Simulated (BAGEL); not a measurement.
# B3LYP/6-311+G(d,p) (density fitting with qzvpp-jkfit) run of CH2NOP (SMILES O=C=NP)

Aim: the energy change on altering one bond length of CH2NOP at B3LYP/6-311+G** (density fitting with qzvpp-jkfit), from 2 runs. 

The calculation is run with BAGEL 1.2.2.

### Step 1. The structure to begin with

CH2NOP has 6 atoms, charge 0, and is taken as a singlet. SMILES: `O=C=NP`. Geometry: relaxed at PBE0-D4/def2-TZVP. This is one conformer, not always the lowest.

Bond lengths: O1–C2 1.165 Å, C2–N3 1.198 Å, N3–P4 1.702 Å, P4–H5 1.422 Å, P4–H6 1.422 Å. Angles: O1–C2–N3 175.4°, C2–N3–P4 142.6°, N3–P4–H5 97.2°, N3–P4–H6 97.2°, H5–P4–H6 92.0°.

### Step 2. A single-point energy at B3LYP/6-311+G(d,p) (density fitting with qzvpp-jkfit)

input.json

```json
{ "bagel": [

{
  "title": "molecule",
  "basis": "6-311+gss.json",
  "df_basis": "qzvpp-jkfit",
  "angstrom": true,
  "geometry": [
    { "atom": "O", "xyz": [    1.232700,   -2.074000,    1.254800 ] },
    { "atom": "C", "xyz": [    0.766600,   -1.160300,    0.703100 ] },
    { "atom": "N", "xyz": [    0.376900,   -0.185900,    0.124400 ] },
    { "atom": "P", "xyz": [   -1.036600,    0.580400,   -0.432400 ] },
    { "atom": "H", "xyz": [   -0.568100,    0.890800,   -1.738100 ] },
    { "atom": "H", "xyz": [   -0.729500,    1.884900,    0.042000 ] }
  ]
},
{ "title": "ks", "xc_func": "b3lyp" },
{ "title": "print", "file": "orbitals.molden", "orbitals": true }

]}
```

The basis set 6-311+G** is read from a file made from the Basis Set Exchange's data (not shown).

Started as:

```
$ BAGEL_NUM_THREADS=1 BAGEL input.json > input.out
```

Output:

```text
* using 1 threads per process

  ===============================================================
  ===============================================================

  *** Geometry ***

  { "atom" : "O", "xyz" : [      2.329465,     -3.919292,      2.371228 ] },
  { "atom" : "C", "xyz" : [      1.448664,     -2.192649,      1.328666 ] },
  { "atom" : "N", "xyz" : [      0.712238,     -0.351300,      0.235082 ] },
  { "atom" : "P", "xyz" : [     -1.958890,      1.096797,     -0.817118 ] },
  { "atom" : "H", "xyz" : [     -1.073553,      1.683368,     -3.284533 ] },
  { "atom" : "H", "xyz" : [     -1.378555,      3.561945,      0.079368 ] },

  Number of auxiliary basis functions:      393

  Since a DF basis is specified, we compute 2- and 3-index integrals:
    o Being stored without compression. Storage requirement is 0.037 GB

  Number of basis functions:      108
  Number of electrons      :       38

    * METHOD: MOLECULE                             0.13

  *** Kohn-Sham DFT ***

    * Removing 9350 points whose weight is below 1.00e-10
    * Grid points: 80086

  === Nuclear Repulsion ===
   137.5063649138

       - DIIS with orbital gradients will be used.

  === KS iteration (b3lyp / 6-311+gss.json) ===
      0       -426.43144220          0.32357762           0.24
      1       -365.26668249          0.20223424           0.24
      2       -388.15595646          0.23900424           0.24
      3       -498.77227969          0.16720799           0.24
      4       -488.65941295          0.13579055           0.24
      5       -507.88840728          0.08313243           0.24
      6       -509.77785563          0.04974376           0.24
      7       -510.61735161          0.01468417           0.25
      8       -510.69745304          0.00733623           0.25
      9       -510.71443916          0.00148875           0.25
     10       -510.71515220          0.00020269           0.24
     11       -510.71517120          0.00006539           0.24
     12       -510.71517287          0.00002220           0.24
     13       -510.71517301          0.00001241           0.24
     14       -510.71517306          0.00000160           0.24
     15       -510.71517306          0.00000041           0.24
     16       -510.71517306          0.00000075           0.24
     17       -510.71517306          0.00000006           0.25
     18       -510.71517306          0.00000002           0.25
     19       -510.71517306          0.00000000           0.25
    * SCF iteration converged.

    * Permanent dipole moment:
           (    0.471425,    -0.714049,     0.441710) a.u.

    * METHOD: KS                                   5.11

    * METHOD: PRINT                                0.02

  ===============================================================
```

It took 5.4 s on 1 thread of Arm Neoverse V2, shared host; peak memory 0.41 GiB.

### Step 3. The distorted shape at the same level

calc.json

```json
{ "bagel": [

{
  "title": "molecule",
  "basis": "6-311+gss.json",
  "df_basis": "qzvpp-jkfit",
  "angstrom": true,
  "geometry": [
    { "atom": "O", "xyz": [       1.302624,      -2.211073,       1.337566 ] },
    { "atom": "C", "xyz": [       0.766600,      -1.160300,       0.703100 ] },
    { "atom": "N", "xyz": [       0.376900,      -0.185900,       0.124400 ] },
    { "atom": "P", "xyz": [      -1.036600,       0.580400,      -0.432400 ] },
    { "atom": "H", "xyz": [      -0.568100,       0.890800,      -1.738100 ] },
    { "atom": "H", "xyz": [      -0.729500,       1.884900,       0.042000 ] }
  ]
},

{
  "title": "ks",
  "xc_func": "b3lyp"
},

{
  "title": "print",
  "file": "orbitals.molden",
  "orbitals": true
}

]}
```

The basis set 6-311+G** is read from a file made from the Basis Set Exchange's data (not shown).

Started as:

```
$ BAGEL_NUM_THREADS=1 BAGEL calc.json > calc.out
```

Output:

```text
* using 1 threads per process

  ===============================================================
  ===============================================================

  *** Geometry ***

  { "atom" : "O", "xyz" : [      2.461603,     -4.178322,      2.527633 ] },
  { "atom" : "C", "xyz" : [      1.448664,     -2.192649,      1.328666 ] },
  { "atom" : "N", "xyz" : [      0.712238,     -0.351300,      0.235082 ] },
  { "atom" : "P", "xyz" : [     -1.958890,      1.096797,     -0.817118 ] },
  { "atom" : "H", "xyz" : [     -1.073553,      1.683368,     -3.284533 ] },
  { "atom" : "H", "xyz" : [     -1.378555,      3.561945,      0.079368 ] },

  Number of auxiliary basis functions:      393

  Since a DF basis is specified, we compute 2- and 3-index integrals:
    o Being stored without compression. Storage requirement is 0.037 GB

  Number of basis functions:      108
  Number of electrons      :       38

    * METHOD: MOLECULE                             0.13

  *** Kohn-Sham DFT ***

    * Removing 9145 points whose weight is below 1.00e-10
    * Grid points: 80291

  === Nuclear Repulsion ===
   133.0399768298

       - DIIS with orbital gradients will be used.

  === KS iteration (b3lyp / 6-311+gss.json) ===
      0       -423.32755328          0.30491285           0.24
      1       -347.41822296          0.19095593           0.24
      2       -389.22677744          0.24366125           0.24
      3       -470.29084609          0.19510591           0.24
      4       -490.20206907          0.15296452           0.24
      5       -506.99337980          0.09454838           0.24
      6       -498.46358512          0.12554900           0.24
      7       -504.73182853          0.09446352           0.24
      8       -510.41861083          0.02397658           0.24
      9       -510.45424437          0.02721267           0.24
     10       -510.67323407          0.00438132           0.24
     11       -510.67113772          0.00531862           0.24
     12       -510.68082275          0.00019939           0.24
     13       -510.68083998          0.00015929           0.24
     14       -510.68085050          0.00004522           0.24
     15       -510.68085122          0.00002513           0.24
     16       -510.68085139          0.00000657           0.24
     17       -510.68085141          0.00000186           0.24
     18       -510.68085141          0.00000118           0.24
     19       -510.68085141          0.00000014           0.24
     20       -510.68085141          0.00000017           0.24
     21       -510.68085141          0.00000011           0.24
     22       -510.68085141          0.00000002           0.25
     23       -510.68085141          0.00000000           0.25
    * SCF iteration converged.

    * Permanent dipole moment:
           (    0.740622,    -1.174323,     0.722883) a.u.

    * METHOD: KS                                   6.04

    * METHOD: PRINT                                0.02

  ===============================================================
```

It took 6.6 s on 1 thread of Arm Neoverse V2, shared host; peak memory 0.41 GiB.

### Step 4. Outcome

Level: B3LYP/6-311+G** (density fitting with qzvpp-jkfit).

| quantity | value |
| --- | --- |
| first shape: total energy | -510.71517 Eh |
| first shape: dipole moment | 2.45 D |
| first shape: HOMO energy | -7.38 eV |
| first shape: LUMO energy | -0.86 eV |
| first shape: HOMO–LUMO gap | 6.52 eV |
| distorted shape: total energy | -510.68085 Eh |
| distorted shape: dipole moment | 3.98 D |
| distorted shape: HOMO energy | -7.72 eV |
| distorted shape: LUMO energy | -1.33 eV |
| distorted shape: HOMO–LUMO gap | 6.38 eV |
| energy change with the O1–C2 bond stretched from 1.165 to 1.339 Å | 0.934 eV |

What this shows: With the O1–C2 bond stretched from 1.165 to 1.339 Å the energy rises by 0.93 eV (90.1 kJ/mol). The first shape isn't relaxed at this level, so the change isn't measured from a minimum.
